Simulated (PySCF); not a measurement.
C4H5F.
SMILES with atom numbers: `[CH2:1]=[C:2]=[CH:3][CH2:4][F:5]` (hydrogens: H6, H7 on C1; H8 on C3; H9, H10 on C4)

Computed, not measured: core-valence-separated Tamm–Dancoff BHandHLYP/aug-pcX-1 (pcseg-1 on H) in PySCF, non-relativistic, gas phase, PBE0-D3(BJ)/def2-SVP geometry.

Computed carbon K-edge spectrum, Gaussian lines of 0.8 eV full width, highest printed point 100; it ends one width below the last computed root. Absolute energies from this functional tend to lie a few eV below measured edges; no shift was applied.

(photon energy (eV), absorption): (282.1, 1), (282.2, 2), (282.3, 3), (282.4, 7), (282.5, 13), (282.6, 23), (282.7, 36), (282.8, 52), (282.9, 70), (283.0, 85), (283.1, 96), (283.2, 100), (283.3, 95), (283.4, 84), (283.5, 68), (283.6, 50), (283.7, 34), (283.8, 22), (283.9, 12), (284.0, 7), (284.1, 3), (284.2, 1), (284.3, 1), (284.4, 0), (284.5, 0), (284.6, 0), (284.7, 1), (284.8, 1), (284.9, 2), (285.0, 3), (285.1, 4), (285.2, 5), (285.3, 6), (285.4, 6), (285.5, 6), (285.6, 5), (285.7, 5), (285.8, 5), (285.9, 5), (286.0, 5), (286.1, 6), (286.2, 7), (286.3, 10), (286.4, 13), (286.5, 17), (286.6, 21), (286.7, 24), (286.8, 27), (286.9, 28), (287.0, 28), (287.1, 27), (287.2, 25), (287.3, 23), (287.4, 21)

**Question.** Where are the maxima, and which lines make them up?

**Answer.** 3 maxima:
- 283.2 eV: C2 (central carbon of cumulated double bonds), 283.16 eV, f = 0.130, sum of 2, 54 % of the height at the exact maximum; C1 (outer carbon of cumulated double bonds), 283.16 eV, f = 0.057, 1s→π*, 24 % of the height at the exact maximum; C3 (outer carbon of cumulated double bonds), 283.31 eV, f = 0.056, 1s→π*, 22 % of the height at the exact maximum
- 285.4 eV: C1 (outer carbon of cumulated double bonds), 285.36 eV, f = 0.007, 47 % of the height at the exact maximum; C3 (outer carbon of cumulated double bonds), 285.41 eV, f = 0.006, 46 % of the height at the exact maximum
- 286.9 eV: C4 (sp3 C–F carbon), 286.80 eV, f = 0.044, 59 % of the height at the exact maximum; C1 (outer carbon of cumulated double bonds), 287.24 eV, f = 0.019, 20 % of the height at the exact maximum

Roots within 0.03 eV on the same or equivalent atoms count as one line; shares under 12 % aren't listed.

Vibrational structure and lifetime widths aren't in the curve. The ionisation threshold wasn't computed; near and above it a finite basis only mimics Rydberg series and continuum.

The values belong to the conformer `[CH2:1]=[C:2]=[CH:3][CH2:4][F:5]`: C2–C3–C4–F5 125°.

Timing: the PySCF run behind this (10 atoms in its input) took 17 s (wall time) on one thread (processor not recorded).
